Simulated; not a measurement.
## Rutile TiO2: surface energy of the (100) face (lowest termination tried) by level of theory

No measured value is used here.

```csv
level (code),value (J/m²)
PBE,(withheld)
PBEsol,0.81
r²SCAN,0.92
```

### Question
Fill in the missing entries.

### Answer

- PBE, value (J/m²): 0.58

Computed faces are unreconstructed. Each level is taken at its own relaxed cell. The program's density-functional and Hartree–Fock values are scalar-relativistic unless marked +SOC, with PAW data made under PBE.
